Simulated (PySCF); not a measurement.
## Gas-phase acidity of pyrazole

System: pyrazole, `c1cn[nH]c1` (C3H4N2). Optimised structure (Å), atoms numbered from 1:
```
C     0.1697    1.0007    0.0953
C     1.2231    0.0786   -0.1016
N     0.7701   -1.1629   -0.2062
N    -0.5496   -1.0545   -0.0805
C    -0.9696    0.2188    0.1027
H     0.2313    2.0794    0.2153
H     2.2927    0.2736   -0.1710
H    -1.1193   -1.8888   -0.1281
H    -2.0220    0.4681    0.2221
```

Level of theory: ωB97X-D3(BJ)/ma-def2-TZVP single points in PySCF, grid level 2; every species was optimised with PBE0-D3(BJ)/ma-def2-SVP. The prefix ma- adds one diffuse s and one diffuse p function on all atoms but H. Thermal corrections: PBE0-D3(BJ)/ma-def2-SVP frequencies, unscaled, ideal gas at 298.15 K and 1 bar, quasi-RRHO entropy.

```jsonl
{"site": "N4 (pyrrole-type nitrogen)", "product": "c1cn[n-]c1", "ΔH(acid) / kJ/mol": "1496", "ΔG(acid) / kJ/mol": "1466", "gas share": "> 99.9 %"}
{"site": "C5 (aromatic carbon)", "product": "[c-]1ccn[nH]1", "ΔH(acid) / kJ/mol": "1623", "ΔG(acid) / kJ/mol": "1591", "gas share": "< 0.1 %"}
{"site": "C1 (aromatic carbon)", "product": "[c-]1cn[nH]c1", "ΔH(acid) / kJ/mol": "1679", "ΔG(acid) / kJ/mol": "1646", "gas share": "< 0.1 %"}
{"site": "C2 (aromatic carbon)", "product": "[c-]1cc[nH]n1", "ΔH(acid) / kJ/mol": "1696", "ΔG(acid) / kJ/mol": "1662", "gas share": "< 0.1 %"}
```

ΔH and ΔG refer to AH → A⁻ + H⁺ in the gas phase. Shares are Boltzmann weights among the listed products; an error of 10 kJ/mol changes a ratio about 56-fold. Sites whose products fell apart, merged with another or lost in a GFN2-xTB screen aren't listed.

Among these, N4 (pyrrole-type nitrogen) wins by 125 kJ/mol in gas-phase free energy over C5.

Vertical detachment energies of the anions: `[c-]1cc[nH]n1` 1.53 eV.

Measured values (NIST Chemistry WebBook, evaluated or the median of agreeing entries): deprotonation enthalpy (ΔH) 1479 kJ/mol (computed 1496, difference 17); gas-phase acidity (ΔG) 1449 kJ/mol (computed 1466, difference 17). These are compared with the most favourable site that keeps the skeleton.

Structures, frequencies and single points took 12 min of wall time on 1 thread of Intel Xeon Platinum 8259CL @ 2.50GHz (shared host), launched as `OMP_NUM_THREADS=1 python redox_run.py task.json out`.
